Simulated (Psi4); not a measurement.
# One shape, several levels: doublet H3NO+

Aim: a comparison of 4 runs (UHF/3-21G, UB3LYP/6-31G*, U-wB97X-V/def2-TZVPP, UMP3/def2-TZVPP) of doublet H3NO+. 

The calculation is run with Psi4 1.11.

**1. The molecule**

The species is H3NO+ (5 atoms), meant as a doublet with charge +1. As SMILES of the parent species, `NO`. The shape is that of a PBE0-D4/def2-TZVP optimisation. This is one conformer, not always the lowest. That shape belongs to the parent species and isn't relaxed for this state.

Bond lengths: N1–O2 1.422 Å, N1–H3 1.016 Å, N1–H4 1.016 Å, O2–H5 0.960 Å. Angles: N1–O2–H5 102.8°, O2–N1–H3 104.5°, O2–N1–H4 104.5°, H3–N1–H4 106.0°.

**2. Energy and forces at UHF/3-21G (run 1)**

h3no.dat

```
memory 2.2 GB

molecule geom {
  1 2
  N
  O 1 R2
  H 1 R3 2 A3
  H 1 R4 3 A4 2 D4
  H 2 R5 1 A5 3 D5

  R2 = 1.422492
  R3 = 1.016107
  A3 = 104.5268
  R4 = 1.016107
  A4 = 105.98182
  D4 = -110.10349
  R5 = 0.960435
  A5 = 102.8036
  D5 = 124.34587
  symmetry c1
  no_reorient
  no_com
}

set reference uhf
set puream true
set e_convergence 1e-09
set d_convergence 1e-08
set scf_type pk
set maxiter 100

E, wfn = gradient('scf/3-21G', return_wfn=True)
oeprop(wfn, 'WIBERG_LOWDIN_INDICES', 'LOWDIN_CHARGES', 'MULLIKEN_CHARGES', title='SCF')
```

Started as:

```sh
$ psi4 h3no.dat h3no.out -n 1
```

h3no.out:

```text
[...]
  Running in c1 symmetry.
[...]
  Nuclear repulsion =   39.593667661871486
[...]
  Multiplicity = 2
[...]
  Nalpha       = 9
  Nbeta        = 8
[...]
    Number of basis functions: 24
[...]
   @UHF iter   1:  -129.83691189761652   -2.38881e-01   1.44413e-02 DIIS/ADIIS
[...]
   @UHF iter  17:  -129.91733960350962   -3.41061e-13   7.34142e-09 DIIS
[...]
   @S^2 Observed:                7.602035504E-01
[...]
    Orbital Energies [Eh]
    ---------------------
    Alpha Occupied:
       1A    -20.844455     2A    -15.989940     3A     -1.777308
       4A     -1.488488     5A     -1.086658     6A     -1.057421
       7A     -0.997889     8A     -0.867135     9A     -0.823014
    Alpha Virtual:
      10A     -0.032102    11A     -0.024767    12A      0.031299
      13A      0.068057    14A      0.824973    15A      0.862416
      16A      0.904353    17A      1.020113    18A      1.076916
      19A      1.152482    20A      1.504062    21A      1.578116
      22A      1.730012    23A      2.223196    24A      2.949743
[...]
  @UHF Final Energy:  -129.91733960350962
   => Energetics <=
    Nuclear Repulsion Energy =             39.5936676618714856
    One-Electron Energy =                -250.3896329313884053
    Two-Electron Energy =                  80.8786256660073093
    Total Energy =                       -129.9173396035096175
  UHF NO Occupations:
  HONO-2 :    7  A 1.9989708
  HONO-1 :    8  A 1.9969647
  HONO-0 :    9  A 1.0000000
  LUNO+0 :   10  A 0.0030353
  LUNO+1 :   11  A 0.0010292
[...]
 Multipole Moments:
 ------------------------------------------------------------------------------------
     Multipole            Electronic (a.u.)      Nuclear  (a.u.)        Total (a.u.)
 ------------------------------------------------------------------------------------
 L = 1.  Multiply by 2.5417464519 to convert [e a0] to [Debye]
 Dipole X            :         -0.2521078            0.1226740           -0.1294338
 Dipole Y            :         -0.1726152            0.0853188           -0.0872964
 Dipole Z            :         -0.1378357           -0.9737493           -1.1115851
 Magnitude           :                                                    1.1224950
[...]
  -Total Gradient:
     Atom            X                  Y                   Z
    ------   -----------------  -----------------  -----------------
       1       -0.068153124206    -0.046687608997    -0.023581740732
       2        0.010938287654     0.007552316017     0.012642657344
       3        0.031174912100    -0.006085625607     0.019552837623
       4        0.005568515554     0.031254381550     0.019526881375
       5        0.020471408899     0.013966537037    -0.028140635611
[...]
  Mulliken Charges: (a.u.)
   Center  Symbol    Alpha    Beta     Spin     Total
       1     N     4.06889  3.07451  0.99437 -0.14340
       2     O     4.21875  4.13270  0.08605 -0.35146
       3     H     0.23249  0.27452 -0.04203  0.49299
       4     H     0.23245  0.27453 -0.04208  0.49301
       5     H     0.24742  0.24373  0.00368  0.50885
   Total alpha =  9.00000, Total beta =  8.00000, Total charge =  1.00000
  Lowdin Charges: (a.u.)
   Center  Symbol    Alpha    Beta     Spin     Total
       1     N     3.86309  2.91455  0.94853  0.22236
[...]
```

It took 2.2 s on 1 thread of Intel Xeon Platinum 8259CL at 2.50GHz (Skylake/Cascade Lake), shared host; peak memory 0.18 GiB.

**3. Energy and forces at UB3LYP/6-31G(d) (spherical functions) (run 2)**

h3no.xyz

```xyz
5
H3NO
N     -0.165120    -0.361290    -0.321170
O      0.364460     0.666040     0.508060
H     -0.162690    -1.190020     0.266770
H     -1.141650    -0.109840    -0.446210
H      1.105010     0.995100    -0.007440
```

run.py

```python
import psi4

psi4.set_memory('2200 MB')
psi4.set_num_threads(1)
psi4.core.set_output_file('run.log', False)

with open('h3no.xyz') as f:
    atoms = ''.join(f.readlines()[2:])
molecule = psi4.geometry('1 2\n' + atoms + 'symmetry c1')

psi4.set_options({
    'basis': '6-31G*',
    'reference': 'uks',
    'puream': True,
    'e_convergence': 1e-09,
    'd_convergence': 1e-08,
    'scf_type': 'pk',
    'dft_radial_points': 99,
    'dft_spherical_points': 590,
    'maxiter': 100,
})

E, wfn = psi4.gradient('B3LYP', molecule=molecule, return_wfn=True)
psi4.oeprop(wfn, 'LOWDIN_CHARGES', 'QUADRUPOLE', 'DIPOLE', title='B3LYP')
print('gradient / Eh bohr^-1')
print(E.np.round(6))
print(f'energy = {wfn.energy():.10f} Eh')
```

Started as:

```sh
$ python run.py
```

run.log:

```text
[...]
  Running in c1 symmetry.
[...]
  Nuclear repulsion =   39.593666393662183
[...]
  Multiplicity = 2
[...]
  Nalpha       = 9
  Nbeta        = 8
[...]
    Number of basis functions: 34
[...]
   @UKS iter   1:  -131.28342600544758    3.18121e-02   9.11014e-03 ADIIS/DIIS
[...]
   @UKS iter  15:  -131.32248895239798   -5.68434e-14   8.87797e-10 DIIS
[...]
   @S^2 Observed:                7.535302789E-01
[...]
    Orbital Energies [Eh]
    ---------------------
    Alpha Occupied:
       1A    -19.528436     2A    -14.800102     3A     -1.424746
       4A     -1.184114     5A     -0.875756     6A     -0.860629
       7A     -0.820021     8A     -0.681380     9A     -0.628141
    Alpha Virtual:
      10A     -0.246126    11A     -0.193641    12A     -0.142288
      13A     -0.139639    14A      0.283045    15A      0.356970
      16A      0.381498    17A      0.509943    18A      0.517927
      19A      0.547158    20A      0.636221    21A      0.675302
      22A      0.741822    23A      0.949799    24A      1.069031
      25A      1.100565    26A      1.153379    27A      1.408404
[...]
  @UKS Final Energy:  -131.32248895239798
   => Energetics <=
    Nuclear Repulsion Energy =             39.5936663936621827
    One-Electron Energy =                -251.6536295325807373
    Two-Electron Energy =                  93.8629298939756609
    DFT Exchange-Correlation Energy =     -13.1254557074550728
    Empirical Dispersion Energy =           0.0000000000000000
    VV10 Nonlocal Energy =                  0.0000000000000000
    Total Energy =                       -131.3224889523979755
  UHF NO Occupations:
  HONO-2 :    7  A 1.9997109
  HONO-1 :    8  A 1.9988406
[...]
  -Total Gradient:
     Atom            X                  Y                   Z
    ------   -----------------  -----------------  -----------------
       1        0.012035631196    -0.044535032085    -0.083903526192
       2        0.022153972485     0.047052912036     0.041386869259
       3       -0.018771358070     0.028441453373     0.007589447871
       4        0.013706937968    -0.007385304497     0.031075087005
       5       -0.029125943458    -0.023574237719     0.003852645595
[...]
 Multipole Moments:
 ------------------------------------------------------------------------------------
     Multipole            Electronic (a.u.)      Nuclear  (a.u.)        Total (a.u.)
 ------------------------------------------------------------------------------------
 L = 1.  Multiply by 2.5417464519 to convert [e a0] to [Debye]
 Dipole X            :          0.1903806           -0.4672831           -0.2769025
 Dipole Y            :          0.1120115           -0.7320415           -0.6200300
 Dipole Z            :         -0.0910590           -0.4650567           -0.5561158
 Magnitude           :                                                    0.8777112
 L = 2.  Multiply by 1.3450342976 to convert [e a0^2] to [Debye ang]
 Quadrupole XX       :        -17.4967566           13.1146979           -4.3820587
 Quadrupole XY       :        -10.3757372           12.7387380            2.3630008
[...]
```

On the terminal:

```text
gradient / Eh bohr^-1
[[ 0.012036 -0.044535 -0.083904]
 [ 0.022154  0.047053  0.041387]
 [-0.018771  0.028441  0.007589]
 [ 0.013707 -0.007385  0.031075]
 [-0.029126 -0.023574  0.003853]]
energy = -131.3224889524 Eh
```

Wall time 17 s (1 thread of Intel Xeon Platinum 8259CL at 2.50GHz (Skylake/Cascade Lake), shared host); peak memory 0.5 GiB.

Run 3 isn't shown in full; the table further down has it.

**4. The energy at UMP3/def2-TZVPP (run 4)**

h3no.xyz is that of step 3.

run_ase.py

```python
import numpy as np
from ase.calculators.psi4 import Psi4
from ase.io import read

mol = read('h3no.xyz')
calc = Psi4(atoms=mol, method='mp3', basis='def2-TZVPP', memory='2200MB', num_threads=1, charge=1, multiplicity=2, label='psi4-calc', reference='uhf')
calc.psi4.set_options({'puream': True, 'e_convergence': 1e-09, 'd_convergence': 1e-08, 'scf_type': 'pk', 'num_frozen_docc': 2, 'maxiter': 100, 'mp_type': 'conv'})
mol.calc = calc

print(f'energy: {mol.get_potential_energy():.6f} eV')
```

Started as:

```sh
$ python run_ase.py
```

psi4-calc.dat:

```text
[...]
  Running in c1 symmetry.
[...]
  Nuclear repulsion =   39.593666393662183
[...]
  Multiplicity = 2
[...]
  Nalpha       = 9
  Nbeta        = 8
[...]
    Number of basis functions: 104
[...]
   @UHF iter   1:  -130.62180798080882   -2.75670e-01   3.41138e-03 DIIS/ADIIS
[...]
   @UHF iter  17:  -130.70327522107971   -2.87059e-12   5.04479e-09 DIIS
[...]
   @S^2 Observed:                7.615907375E-01
[...]
    Orbital Energies [Eh]
    ---------------------
    Alpha Occupied:
       1A    -20.929341     2A    -16.057303     3A     -1.763103
       4A     -1.482092     5A     -1.078876     6A     -1.060862
       7A     -0.999688     8A     -0.876201     9A     -0.819850
    Alpha Virtual:
      10A     -0.103698    11A     -0.077684    12A     -0.037100
      13A      0.002387    14A      0.167400    15A      0.173780
      16A      0.192476    17A      0.273055    18A      0.310677
      19A      0.328819    20A      0.343398    21A      0.365285
      22A      0.407201    23A      0.468228    24A      0.507274
      25A      0.546338    26A      0.603140    27A      0.692832
[...]
  @UHF Final Energy:  -130.70327522107971
   => Energetics <=
    Nuclear Repulsion Energy =             39.5936663936621827
    One-Electron Energy =                -251.6822483506602168
    Two-Electron Energy =                  81.3853067359183342
    Total Energy =                       -130.7032752210797071
  UHF NO Occupations:
  HONO-2 :    7  A 1.9986065
  HONO-1 :    8  A 1.9971612
  HONO-0 :    9  A 1.0000000
  LUNO+0 :   10  A 0.0028388
  LUNO+1 :   11  A 0.0013935
[...]
 Multipole Moments:
 ------------------------------------------------------------------------------------
     Multipole            Electronic (a.u.)      Nuclear  (a.u.)        Total (a.u.)
 ------------------------------------------------------------------------------------
 L = 1.  Multiply by 2.5417464519 to convert [e a0] to [Debye]
 Dipole X            :          0.1446437           -0.4672831           -0.3226395
 Dipole Y            :         -0.0287638           -0.7320415           -0.7608053
 Dipole Z            :         -0.2424166           -0.4650567           -0.7074734
 Magnitude           :                                                    1.0878600
[...]
	SCS-MP2 Total Energy (a.u.)        :  -131.11625731430141
	SOS-MP2 Total Energy (a.u.)        :  -131.11450328472492
[...]
	SOS-PI-MP2 Total Energy (a.u.)     :  -131.14613621269763
[...]
	MP2 Total Energy (a.u.)            :  -131.11976537345433
[...]
	SCS-MP3 Total Energy (a.u.)        :  -131.11972744878915
[...]
	MP3 Total Energy (a.u.)            :  -131.13364591140535
[...]
```

On the terminal:

```text
energy: -3568.328260 eV
```

Run time: 30 s. Hardware: 1 thread of Intel Xeon Platinum 8259CL at 2.50GHz (Skylake/Cascade Lake), shared host; peak memory 1.5 GiB.

**5. All runs side by side**

| run | level | integration grid | task | energy (Eh) | HOMO energy (eV) | LUMO energy (eV) | ⟨S²⟩ | wall time |
| --- | --- | --- | --- | --- | --- | --- | --- | --- |
| 1 | UHF/3-21G | – | gradient | -129.917340 | -22.15 | -7.37 | 0.760 | 2.2 s |
| 2 | UB3LYP/6-31G* (spherical functions) | 99 radial × 590 angular | gradient | -131.322489 | -16.89 | -13.84 | 0.754 | 17 s |
| 3 | U-wB97X-V/def2-TZVPP | 99 radial × 590 angular | energy | -131.343755 | -19.90 | -11.09 | 0.754 | 2 min |
| 4 | UMP3/def2-TZVPP | – | energy | -131.133646 | -22.11 | -7.50 | 0.762 | 30 s |

**6. What came out**

| quantity | value |
| --- | --- |
| run 4: total energy | -131.13365 Eh |
| run 4: HOMO energy (Hartree–Fock orbitals) (highest over α and β) | -22.11 eV |
| run 4: LUMO energy (Hartree–Fock orbitals) (lowest over α and β) | -7.50 eV |
| run 4: correlation energy (2 core orbitals frozen) | -430.4 mEh |
| run 4: ⟨S²⟩ of the reference determinant | 0.762 |

In words: Totals of different functionals can't be ranked against each other. All runs together took 2.9 min, the longest 2 min.
